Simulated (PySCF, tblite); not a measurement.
# C3H7F: bond homolysis, part 3 of 3

tblite 0.8.0 and PySCF 2.14.0. Atoms count from 0. The steps go on from the part before.

## 21. Single point (C₃H₆F radical, CC[CH]F): M06-2X/def2-TZVP

Geometry: PBE0-D3(BJ)/def2-SVP.

What the job is given:

```
{"job": {"kind": "sp", "xc": "M06-2X", "basis": "def2-TZVP", "grid": 3}, "charge": 0, "multiplicity": 2}
C     -1.208287    -0.193533     0.010771
C      0.004903     0.734967    -0.103514
C      1.298768     0.021053    -0.195751
F      1.462510    -0.743813    -1.282627
H     -1.157302    -0.807465     0.923373
H     -2.146178     0.381633     0.039363
H     -1.252776    -0.875358    -0.851439
H     -0.110729     1.373679    -0.998000
H      0.052014     1.414419     0.762745
H      1.846129    -0.354935     0.676827
```

Log:

```text
coarse grid: 35672 points
cycle   1  E = -217.6546770130  dE =  3.577e-01  |g| = 3.086e-01  |ddm| = 1.624e+00
cycle   2  E = -217.6588352228  dE = -4.158e-03  |g| = 3.398e-01  |ddm| = 4.059e-01
cycle   3  E = -217.6945893879  dE = -3.575e-02  |g| = 3.760e-02  |ddm| = 1.797e-01
cycle   4  E = -217.6952695486  dE = -6.802e-04  |g| = 1.681e-02  |ddm| = 4.923e-02
cycle   5  E = -217.6954519828  dE = -1.824e-04  |g| = 6.554e-03  |ddm| = 2.749e-02
cycle   6  E = -217.6954892087  dE = -3.723e-05  |g| = 1.824e-03  |ddm| = 1.107e-02
cycle   7  E = -217.6954941608  dE = -4.952e-06  |g| = 4.969e-04  |ddm| = 5.131e-03
final grid: 115464 points
cycle   8  E = -217.6960990493  dE = -6.865e-06  |g| = 1.313e-03  |ddm| = 7.375e-03
cycle   9  E = -217.6960992440  dE = -1.947e-07  |g| = 1.266e-03  |ddm| = 1.690e-03
cycle  10  E = -217.6960997876  dE = -5.436e-07  |g| = 1.651e-04  |ddm| = 7.564e-04
cycle  11  E = -217.6960998052  dE = -1.757e-08  |g| = 1.030e-04  |ddm| = 2.587e-04
cycle  12  E = -217.6960998120  dE = -6.849e-09  |g| = 2.558e-05  |ddm| = 1.103e-04
converged SCF energy = -217.6960998120
```

It took 36 s on 1 thread of Arm Neoverse N1, shared host; peak memory 0.8 GiB.

## 22. Harmonic vibrations (C₂H₅ radical): PBE0-D3(BJ)/def2-SVP

What the job is given:

```
{"job": {"xc": "PBE0", "basis": "def2-SVP", "d3": "d3bj", "grid": 2, "kind": "hessian"}, "charge": 0, "multiplicity": 2}
C     -1.301563    -0.176287    -0.080166
C     -0.190511     0.795485     0.049813
H     -1.353009    -0.863590     0.779220
H     -2.289414     0.326267    -0.135547
H     -1.215221    -0.782452    -0.996581
H      0.230676     1.287849    -0.830608
H      0.132643     1.154683     1.030280
```

Log:

```text
coarse grid: 5272 points
cycle   1  E = -78.9696722065  dE = -1.053e-01  |g| = 1.593e-01  |ddm| = 1.677e+00
cycle   2  E = -78.9724540677  dE = -2.782e-03  |g| = 1.595e-01  |ddm| = 3.142e-01
cycle   3  E = -78.9864140626  dE = -1.396e-02  |g| = 1.172e-02  |ddm| = 1.512e-01
cycle   4  E = -78.9865575891  dE = -1.435e-04  |g| = 4.122e-03  |ddm| = 2.273e-02
cycle   5  E = -78.9865703581  dE = -1.277e-05  |g| = 2.196e-03  |ddm| = 6.110e-03
cycle   6  E = -78.9865738873  dE = -3.529e-06  |g| = 6.756e-04  |ddm| = 3.004e-03
final grid: 49280 points
cycle   7  E = -78.9986465057  dE = -9.089e-06  |g| = 3.252e-03  |ddm| = 8.048e-03
cycle   8  E = -78.9986458378  dE =  6.679e-07  |g| = 3.486e-03  |ddm| = 6.101e-03
cycle   9  E = -78.9986524452  dE = -6.607e-06  |g| = 1.018e-04  |ddm| = 3.141e-03
cycle  10  E = -78.9986524528  dE = -7.684e-09  |g| = 6.516e-05  |ddm| = 1.621e-04
cycle  11  E = -78.9986524561  dE = -3.265e-09  |g| = 1.899e-05  |ddm| = 8.883e-05
cycle  12  E = -78.9986524565  dE = -3.870e-10  |g| = 4.480e-06  |ddm| = 3.736e-05
cycle  13  E = -78.9986524565  dE = -2.055e-11  |g| = 7.564e-07  |ddm| = 9.183e-06
converged SCF energy = -78.9986524565

mode    cm-1
  1     122.4
  2     472.2
  3     803.0
  4     963.3
  5    1099.0
  6    1174.4
  7    1373.4
  8    1439.3
  9    1450.4
 10    1461.7
 11    2990.6
 12    3086.5
 13    3140.9
 14    3166.1
 15    3279.9
ZPE 155.653  H(298)-E 168.531  G(298)-E 92.423 kJ/mol  S 255.27 J/(mol K)
```

Run time: 58 s. Hardware: 1 thread of Arm Neoverse N1, shared host; peak memory 0.82 GiB.

Zero-point energy 155.65 kJ/mol (xTB gave 152.73).

## 23. Relaxing the molecule with GFN2-xTB

This step treats C3H6F radical, labelled `[CH2]CCF` (the label fixes atoms and charge, not where charge and spin sit).

What the job is given:

```
{"job": {"kind": "relax", "xc": "GFN2-xTB", "basis": "xTB"}, "charge": 0, "multiplicity": 2}
C     -1.253600    -0.204000    -0.080800
C     -0.006500     0.628100     0.038400
C      1.271700    -0.236600     0.078000
F      1.350000    -0.943700    -1.108400
H     -2.163400     0.442600    -0.107000
H     -1.252500    -0.803500    -1.003000
H      0.081900     1.349400    -0.778200
H      0.000900     1.222700     0.996300
H      1.247500    -0.945700     0.920700
H      2.149000     0.394700     0.172800
```

Log:

```text
step      E/eV     max force
  0    -383.94050    2.571
  1    -384.07895    1.586
  2    -384.15386    0.685
  3    -384.18860    0.479
  4    -384.20938    0.497
  5    -384.22156    0.557
  6    -384.23263    0.438
  7    -384.24104    0.275
  8    -384.24905    0.228
  9    -384.25607    0.229
 10    -384.26103    0.175
 11    -384.26331    0.122
 12    -384.26435    0.108
 13    -384.26540    0.091
 14    -384.26645    0.095
 15    -384.26724    0.064
 16    -384.26790    0.065
 17    -384.26868    0.084
 18    -384.26955    0.082
 19    -384.27030    0.071
 20    -384.27088    0.068
 21    -384.27144    0.070
 22    -384.27210    0.084
 23    -384.27270    0.073
 24    -384.27305    0.042
 25    -384.27328    0.047
 26    -384.27358    0.063
 27    -384.27404    0.083
 28    -384.27458    0.087
 29    -384.27500    0.053
 30    -384.27525    0.050
 31    -384.27547    0.055
 32    -384.27580    0.058
 33    -384.27621    0.071
 34    -384.27657    0.077
 35    -384.27687    0.073
 36    -384.27717    0.063
 37    -384.27754    0.059
 38    -384.27796    0.062
 39    -384.27836    0.045
 40    -384.27864    0.040
 41    -384.27880    0.039
 42    -384.27891    0.027
 43    -384.27899    0.023
 44    -384.27903    0.019
 45    -384.27905    0.014
 46    -384.27907    0.013
 47    -384.27908    0.009
```

Along the way: (not every step is listed)

| step | energy from step 0 (eV) | largest force (eV/Å) |
| --- | --- | --- |
| 0 | 0.0000 | 2.5711 |
| 1 | -0.1385 | 1.5861 |
| 2 | -0.2134 | 0.6854 |
| 3 | -0.2481 | 0.4794 |
| 4 | -0.2689 | 0.4972 |
| 5 | -0.2811 | 0.5571 |
| 6 | -0.2921 | 0.4384 |
| 7 | -0.3005 | 0.2749 |
| 8 | -0.3086 | 0.2280 |
| 11 | -0.3228 | 0.1222 |
| 14 | -0.3260 | 0.0953 |
| 17 | -0.3282 | 0.0845 |
| 20 | -0.3304 | 0.0682 |
| 23 | -0.3322 | 0.0733 |
| 26 | -0.3331 | 0.0626 |
| 29 | -0.3345 | 0.0530 |
| 32 | -0.3353 | 0.0584 |
| 35 | -0.3364 | 0.0729 |
| 38 | -0.3375 | 0.0617 |
| 41 | -0.3383 | 0.0387 |
| 42 | -0.3384 | 0.0273 |
| 43 | -0.3385 | 0.0234 |
| 44 | -0.3385 | 0.0187 |
| 45 | -0.3385 | 0.0136 |
| 46 | -0.3386 | 0.0127 |
| 47 | -0.3386 | 0.0086 |

Distances of close pairs at the start and the end, largest changes first:

| bond | before (Å) | after (Å) | change (Å) |
| --- | --- | --- | --- |
| C0–H4 | 1.116 | 1.071 | -0.045 |
| C1–H7 | 1.127 | 1.094 | -0.034 |
| C0–C1 | 1.504 | 1.474 | -0.030 |
| C0–H5 | 1.100 | 1.072 | -0.028 |
| C1–C2 | 1.544 | 1.528 | -0.016 |
| C2–H9 | 1.085 | 1.095 | +0.010 |
| C1–H6 | 1.093 | 1.103 | +0.010 |
| C2–F3 | 1.383 | 1.374 | -0.010 |

The end geometry stands in the next job.

## 24. Vibrational analysis with GFN2-xTB

What the job is given:

```
{"job": {"kind": "ir", "xc": "GFN2-xTB", "basis": "xTB"}, "charge": 0, "multiplicity": 2}
C     -1.242327    -0.064620    -0.219912
C      0.011586     0.680303    -0.005727
C      1.235270    -0.232012     0.061592
F      1.467395    -0.818278    -1.158988
H     -2.182595     0.367882     0.056915
H     -1.233138    -0.977752    -0.780997
H      0.180021     1.394218    -0.829165
H     -0.039273     1.269936     0.914293
H      1.087501    -1.046819     0.777685
H      2.140494     0.331281     0.313096
```

Log:

```text
mode    cm-1     km/mol
  1      58.0      0.15
  2     113.3      3.69
  3     295.5      5.11
  4     440.2     24.81
  5     482.2     34.33
  6     778.4      0.86
  7     914.7      3.72
  8     972.8     29.84
  9    1010.8     12.07
 10    1088.5     51.26
 11    1149.3      8.47
 12    1165.0      4.42
 13    1230.2      2.06
 14    1314.0      2.27
 15    1323.4     12.27
 16    1392.5      0.47
 17    1429.2      6.93
 18    1448.1      0.25
 19    2823.5     16.36
 20    2939.1     30.21
 21    2950.9     27.85
 22    2953.0     45.59
 23    3144.3     15.13
 24    3190.4     26.02
ZPE 206.998  H(298)-E 224.258  G(298)-E 131.605 kJ/mol  S 310.76 J/(mol K)
```

Which atoms move in the most intense modes:

| cm⁻¹ | km/mol | atoms |
| --- | --- | --- |
| 440 | 24.8 | H5 25 %, H4 19 %, H6 11 %, C1 11 % |
| 482 | 34.3 | H5 25 %, C0 23 %, H4 16 % |
| 973 | 29.8 | H4 21 %, F3 16 %, H7 15 %, C2 15 % |
| 1088 | 51.3 | C2 35 %, C1 17 %, F3 15 % |
| 2939 | 30.2 | H9 83 % |
| 2951 | 27.9 | H8 77 %, H7 14 % |
| 2953 | 45.6 | H7 74 %, H8 11 % |
| 3190 | 26.0 | H5 45 %, H4 44 %, C0 10 % |

## 25. Optimising the geometry at PBE0-D3(BJ)/def2-SVP

This step treats C₃H₆F radical, labelled `[CH2]CCF` (the label fixes atoms and charge, not where charge and spin sit).

The job, as its differences from that of step 24:

```diff
@@ -1,2 +1,2 @@
-{"job": {"kind": "ir", "xc": "GFN2-xTB", "basis": "xTB"}, "charge": 0, "multiplicity": 2}
+{"job": {"xc": "PBE0", "basis": "def2-SVP", "d3": "d3bj", "grid": 1, "kind": "geom"}, "charge": 0, "multiplicity": 2}
 C     -1.242327    -0.064620    -0.219912
```

Log:

```text
step   0  E = -217.30126626  max force = 0.014081
step   1  E = -217.30283948  max force = 0.002789
step   2  E = -217.30291507  max force = 0.000581
step   3  E = -217.30282013  max force = 0.003391
step   4  E = -217.30292903  max force = 0.001813
step   5  E = -217.30293847  max force = 0.001162
step   6  E = -217.30293058  max force = 0.000634
step   7  E = -217.30294451  max force = 0.000661
step   8  E = -217.30295680  max force = 0.000378
optimisation converged
```

Run time: 47 s. Hardware: 1 thread of Arm Neoverse N1, shared host.

Along the way: (the energy doesn't fall at every step)

| step | energy from step 0 (eV) | largest force component (eV/Å) |
| --- | --- | --- |
| 0 | 0.0000 | 0.7241 |
| 1 | -0.0428 | 0.1434 |
| 2 | -0.0449 | 0.0299 |
| 3 | -0.0423 | 0.1744 |
| 4 | -0.0452 | 0.0932 |
| 5 | -0.0455 | 0.0598 |
| 6 | -0.0453 | 0.0326 |
| 7 | -0.0457 | 0.0340 |
| 8 | -0.0460 | 0.0194 |

Distances of close pairs at the start and the end, largest changes first:

| bond | before (Å) | after (Å) | change (Å) |
| --- | --- | --- | --- |
| C0–H5 | 1.072 | 1.093 | +0.021 |
| C0–H4 | 1.071 | 1.092 | +0.021 |
| C1–C2 | 1.528 | 1.515 | -0.013 |
| C1–H7 | 1.094 | 1.104 | +0.010 |
| C0–C1 | 1.474 | 1.484 | +0.010 |
| C2–H8 | 1.095 | 1.104 | +0.009 |
| C1–H6 | 1.103 | 1.111 | +0.009 |
| C2–H9 | 1.095 | 1.104 | +0.008 |

The end geometry stands in the next job.

| at the end point | value |
| --- | --- |
| point group (found at 0.08 Å tolerance) | C1 |
| rotational constants (GHz, main isotopes) | 15.606, 5.438, 4.489 |
| dipole moment (D) | 1.72 |
| ⟨S²⟩ | 0.755 |

## 26. Harmonic vibrations (C₃H₆F radical, [CH2]CCF): PBE0-D3(BJ)/def2-SVP

What the job is given:

```
{"job": {"xc": "PBE0", "basis": "def2-SVP", "d3": "d3bj", "grid": 2, "kind": "hessian"}, "charge": 0, "multiplicity": 2}
C     -1.222176    -0.095740    -0.353599
C      0.010240     0.667737    -0.038132
C      1.227917    -0.208219     0.174616
F      1.477917    -0.952620    -0.953216
H     -2.210419     0.318955    -0.144122
H     -1.156182    -1.002022    -0.960351
H      0.248155     1.375346    -0.861431
H     -0.130359     1.298063     0.857293
H      1.065508    -0.902793     1.017264
H      2.119237     0.405083     0.392132
```

Log:

```text
coarse grid: 8064 points
cycle   1  E = -217.2288249527  dE =  1.810e-01  |g| = 3.284e-01  |ddm| = 2.103e+00
cycle   2  E = -217.2093501734  dE =  1.947e-02  |g| = 4.297e-01  |ddm| = 6.464e-01
cycle   3  E = -217.2709516671  dE = -6.160e-02  |g| = 3.360e-02  |ddm| = 3.738e-01
cycle   4  E = -217.2713597974  dE = -4.081e-04  |g| = 1.790e-02  |ddm| = 4.350e-02
cycle   5  E = -217.2715356740  dE = -1.759e-04  |g| = 3.905e-03  |ddm| = 2.010e-02
cycle   6  E = -217.2715472940  dE = -1.162e-05  |g| = 1.098e-03  |ddm| = 5.473e-03
cycle   7  E = -217.2715484003  dE = -1.106e-06  |g| = 6.541e-04  |ddm| = 2.102e-03
final grid: 77464 points
cycle   8  E = -217.3029075942  dE = -1.773e-05  |g| = 4.829e-03  |ddm| = 1.296e-02
cycle   9  E = -217.3029025216  dE =  5.073e-06  |g| = 6.160e-03  |ddm| = 9.159e-03
cycle  10  E = -217.3029186091  dE = -1.609e-05  |g| = 5.557e-04  |ddm| = 4.950e-03
cycle  11  E = -217.3029187296  dE = -1.205e-07  |g| = 8.563e-05  |ddm| = 5.726e-04
cycle  12  E = -217.3029187333  dE = -3.681e-09  |g| = 2.272e-05  |ddm| = 9.190e-05
cycle  13  E = -217.3029187337  dE = -4.698e-10  |g| = 1.156e-05  |ddm| = 4.520e-05
cycle  14  E = -217.3029187338  dE = -1.027e-10  |g| = 4.454e-06  |ddm| = 1.735e-05
cycle  15  E = -217.3029187339  dE = -1.586e-11  |g| = 8.102e-07  |ddm| = 8.345e-06
converged SCF energy = -217.3029187339

mode    cm-1
  1     156.9
  2     173.1
  3     300.3
  4     461.0
  5     524.6
  6     760.9
  7     919.6
  8     996.4
  9    1045.4
 10    1134.3
 11    1143.1
 12    1229.1
 13    1289.3
 14    1365.8
 15    1418.7
 16    1419.1
 17    1446.6
 18    1494.5
 19    2980.6
 20    3053.1
 21    3087.2
 22    3115.5
 23    3172.7
 24    3292.9
ZPE 215.210  H(298)-E 231.502  G(298)-E 141.143 kJ/mol  S 303.06 J/(mol K)
```

It took 4.6 min on 1 thread of Arm Neoverse N1, shared host; peak memory 1.5 GiB.

Zero-point energy 215.21 kJ/mol (xTB gave 207.00).

## 27. Single point (C3H6F radical, [CH2]CCF): M06-2X/def2-TZVP

Geometry: PBE0-D3(BJ)/def2-SVP.

The job, as its differences from that of step 26:

```diff
@@ -1,2 +1,2 @@
-{"job": {"xc": "PBE0", "basis": "def2-SVP", "d3": "d3bj", "grid": 2, "kind": "hessian"}, "charge": 0, "multiplicity": 2}
+{"job": {"kind": "sp", "xc": "M06-2X", "basis": "def2-TZVP", "grid": 3}, "charge": 0, "multiplicity": 2}
 C     -1.222176    -0.095740    -0.353599
```

Log:

```text
coarse grid: 35672 points
cycle   1  E = -217.6481099808  dE =  3.296e-01  |g| = 3.182e-01  |ddm| = 1.492e+00
cycle   2  E = -217.6516453584  dE = -3.535e-03  |g| = 3.622e-01  |ddm| = 4.057e-01
cycle   3  E = -217.6898112037  dE = -3.817e-02  |g| = 3.005e-02  |ddm| = 2.050e-01
cycle   4  E = -217.6903385632  dE = -5.274e-04  |g| = 1.356e-02  |ddm| = 3.673e-02
cycle   5  E = -217.6904565877  dE = -1.180e-04  |g| = 5.474e-03  |ddm| = 1.459e-02
cycle   6  E = -217.6904810258  dE = -2.444e-05  |g| = 1.431e-03  |ddm| = 6.852e-03
cycle   7  E = -217.6904837827  dE = -2.757e-06  |g| = 3.315e-04  |ddm| = 3.070e-03
final grid: 115464 points
cycle   8  E = -217.6912989657  dE = -7.168e-06  |g| = 1.359e-03  |ddm| = 7.079e-03
cycle   9  E = -217.6912991706  dE = -2.050e-07  |g| = 1.324e-03  |ddm| = 1.478e-03
cycle  10  E = -217.6912996998  dE = -5.292e-07  |g| = 1.533e-04  |ddm| = 7.212e-04
cycle  11  E = -217.6912997145  dE = -1.471e-08  |g| = 1.012e-04  |ddm| = 1.910e-04
cycle  12  E = -217.6912997204  dE = -5.837e-09  |g| = 1.917e-05  |ddm| = 9.567e-05
converged SCF energy = -217.6912997204
```

Wall time 34 s (1 thread of Arm Neoverse N1, shared host); peak memory 0.8 GiB.

## 28. Bond homolysis: M06-2X/def2-TZVP

This step combines the energies above: geometries from PBE0-D3(BJ)/def2-SVP, zero-point and thermal terms from PBE0-D3(BJ)/def2-SVP.

What the job is given:

```
{"job": {"kind": "bd", "cap": 8, "geom": {"xc": "PBE0", "basis": "def2-SVP", "d3": "d3bj", "grid": 1}, "hess": 1, "level": {"xc": "M06-2X", "basis": "def2-TZVP", "grid": 3}}, "charge": 0, "multiplicity": 1}
C     -1.269849    -0.197873    -0.075505
C      0.004192     0.619472     0.061451
C      1.254260    -0.228958     0.074845
F      1.352533    -0.958348    -1.087824
H     -1.395335    -0.888675     0.773913
H     -2.160190     0.446487    -0.118357
H     -1.241527    -0.801739    -0.994226
H      0.081491     1.343587    -0.767203
H     -0.010547     1.213720     0.991288
H      1.238494    -0.938907     0.921884
H      2.158311     0.397389     0.167494
```

Output (the driver's rows laid out field by field):

```text
homolysis bond by bond, M06-2X/def2-TZVP // PBE0-D3(BJ)/def2-SVP

row 1
  atoms                   1 7
  elements                C H
  length                  1.1032
  fragments               formula C3H6F, charge 0, multiplicity 2, smiles C[CH]CF, kept yes, pieces 1, point_group C1, largest_spin C 0.966; formula H, charge 0, multiplicity 2, smiles [H], kept yes, pieces 1
  electronic              443.78
  zero_kelvin             403.96
  enthalpy                411.42
  free_energy             372.8

row 2
  atoms                   2 3
  elements                C F
  length                  1.376
  fragments               formula C3H7, charge 0, multiplicity 2, smiles [CH2]CC, kept yes, pieces 1, point_group C1, largest_spin C 1.038; formula F, charge 0, multiplicity 2, smiles [F], kept yes, pieces 1
  electronic              492.41
  zero_kelvin             469.53
  enthalpy                475.55
  free_energy             429.97

row 3
  atoms                   2 9
  elements                C H
  length                  1.1053
  fragments               formula C3H6F, charge 0, multiplicity 2, smiles CC[CH]F, kept yes, pieces 1, point_group C1, largest_spin C 0.932; formula H, charge 0, multiplicity 2, smiles [H], kept yes, pieces 1
  electronic              440.55
  zero_kelvin             403.28
  enthalpy                410.02
  free_energy             373.16

row 4
  atoms                   1 2
  elements                C C
  length                  1.5109
  fragments               formula C2H5, charge 0, multiplicity 2, smiles [CH2]C, kept yes, pieces 1, point_group Cs, largest_spin C 1.038; formula CH2F, charge 0, multiplicity 2, smiles [CH2]F, kept yes, pieces 1, point_group Cs, largest_spin C 0.981
  electronic              408.01
  zero_kelvin             374.2
  enthalpy                382.03
  free_energy             323.18

row 5
  atoms                   0 4
  elements                C H
  length                  1.102
  fragments               formula C3H6F, charge 0, multiplicity 2, smiles [CH2]CCF, kept yes, pieces 1, point_group C1, largest_spin C 1.039; formula H, charge 0, multiplicity 2, smiles [H], kept yes, pieces 1
  electronic              453.16
  zero_kelvin             413.62
  enthalpy                420.56
  free_energy             383.52

row 6
  atoms                   0 1
  elements                C C
  length                  1.5199
  fragments               formula CH3, charge 0, multiplicity 2, smiles [CH3], kept yes, pieces 1, point_group D3h, largest_spin C 1.11; formula C2H4F, charge 0, multiplicity 2, smiles [CH2]CF, kept yes, pieces 1, point_group C1, faults imaginary_mode, largest_spin C 1.039
  electronic              410.99
  zero_kelvin             371.94
  enthalpy                380.72
  free_energy             327.64
```

Run time: 31 min. Hardware: 1 thread of Arm Neoverse N1, shared host.

Some single points behind these values are not shown above.

Dissociation energies (kJ/mol, gas phase, 298 K for the thermal columns):

| bond | fragments | electronic | enthalpy | free energy |
| --- | --- | --- | --- | --- |
| C1–H7 | C[CH]CF + [H] | 443.8 | 411.4 | 372.8 |
| C2–F3 | [CH2]CC + [F] | 492.4 | 475.6 | 430.0 |
| C2–H9 | CC[CH]F + [H] | 440.6 | 410.0 | 373.2 |
| C1–C2 | [CH2]C + [CH2]F | 408.0 | 382.0 | 323.2 |
| C0–H4 | [CH2]CCF + [H] | 453.2 | 420.6 | 383.5 |
| C0–C1 | [CH3] + [CH2]CF | 411.0 | 380.7 | 327.6 |

The driver flags rows whose values are rough: an imaginary mode (C0–C1).

## 29. Outcome

The summary covers parts 1 to 3.

| quantity | value |
| --- | --- |
| strongest single infrared mode (GFN2-xTB) | 994 cm⁻¹, 61 km/mol |
| zero-point energy (GFN2-xTB) | 59.5 kcal/mol |
| point group | C1 |
| rotational constants (main isotopes) | 14.53, 5.18, 4.34 GHz |
| bond enthalpy (ΔH), C1–H7 (M06-2X/def2-TZVP) | 411.4 kJ/mol |
| bond enthalpy (ΔH), C2–F3 (M06-2X/def2-TZVP) | 475.6 kJ/mol |
| bond enthalpy (ΔH), C2–H9 (M06-2X/def2-TZVP) | 410.0 kJ/mol |
| bond enthalpy (ΔH), C1–C2 (M06-2X/def2-TZVP) | 382.0 kJ/mol |
| bond enthalpy (ΔH), C0–H4 (M06-2X/def2-TZVP) | 420.6 kJ/mol |
| bond enthalpy (ΔH), C0–C1 (M06-2X/def2-TZVP) | 380.7 kJ/mol |

What this shows: All 27 modes are real, so the xTB geometry is a minimum. The strongest single mode, at 994 cm⁻¹, is spread over several atoms, C2, F3, H5, H8 among them. Unscaled tight-binding wavenumbers are off by several per cent, some by more. Its intensities can rank the bands wrongly. Over 3 steps the energy fell by 0.038 eV; of the close pairs, C0–H4 changed most, 1.088 to 1.102 Å (PBE0/def2-SVP). At M06-2X/def2-TZVP the bond enthalpy (ΔH) runs from 380.7 kJ/mol (C0–C1) to 475.6 kJ/mol (C2–F3). The driver flags rows whose values are rough: an imaginary mode (C0–C1).
